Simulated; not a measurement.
`CCOC=O` + `OCO` → `O=COCO` + ethanol  (substitution at a C–O bond)

Calculated with an electronic-structure code (gas phase, PBE0-D4/def2-TZVP geometries, no zero-point term in ΔE). CBS: MP2 limit from def2 TZ/QZ plus the TZ coupled-cluster correction, frozen cores. This one scheme is used for every species. One conformer a species, not always the lowest.

`CCOC=O`:

```xyz
11

C    -1.008   -0.128   -0.918
C     0.202   -0.738   -0.255
O     0.304   -0.334    1.121
C     0.904    0.830    1.353
O     1.369    1.564    0.530
H    -1.099   -0.508   -1.938
H    -0.918    0.958   -0.967
H    -1.919   -0.384   -0.375
H     1.121   -0.456   -0.772
H     0.130   -1.825   -0.215
H     0.914    1.020    2.436
```

`OCO`:

Cartesian coordinates in Å:
```
O -0.240 0.145 -1.186
C 0.057 0.374 0.159
O 0.140 -0.803 0.906
H 0.473 -0.381 -1.561
H -0.738 1.035 0.521
H 1.027 0.865 0.287
H -0.719 -1.235 0.875
```

`O=COCO`:

```xyz
9

O     1.310    0.564   -0.956
C     0.248    0.179   -1.363
O    -0.718   -0.340   -0.618
C    -0.392   -0.459    0.785
O    -0.239    0.759    1.396
H    -0.062    0.212   -2.416
H    -1.253   -0.958    1.222
H     0.504   -1.083    0.854
H     0.602    1.125    1.096
```

`CCO`:

Cartesian coordinates in Å:
```
C -0.416 0.749 -0.315
C 0.142 -0.356 0.555
O 0.435 -1.532 -0.171
H -0.677 1.624 0.287
H -1.312 0.410 -0.840
H 0.317 1.070 -1.063
H -0.593 -0.653 1.307
H 1.031 0.000 1.096
H 1.073 -1.312 -0.855
```

```
 species  CCSD(T)/def2-TZVPP energy (Eh)
`CCOC=O`                      -267.97784
   `OCO`                      -190.69680
`O=COCO`                      -303.87183
   `CCO`                      -154.80018
```

**Question.** Work out ΔE.

**Answer.** ΔE = (-303.87183) + (-154.80018) − (-267.97784) − (-190.69680) = 0.00263 Eh = +0.07 eV. CCSD(T)/CBS gives +0.08 eV.

Largest T1 diagnostic among the species: 0.015.

Wall times of runs on species here (7 to 11 atoms): PBE0-D4/def2-TZVPP single point (4 runs), 1 to 6 s each on 2 to 4 threads; PBE0-D4/def2-TZVP relaxation (4 runs), 6 to 57 s each on 2 to 4 threads; CCSD(T)/def2-TZVPP single point (4 runs), 12 s to 2.9 min each on 2 to 4 threads; PBE0-D4/def2-TZVP vibrational analysis (2 runs), 63 s to 4.2 min each on 2 threads. They ran on various AMD EPYC, Arm Neoverse and Intel Xeon processors (where recorded). Some hosts were shared with other jobs. The program was a development build.
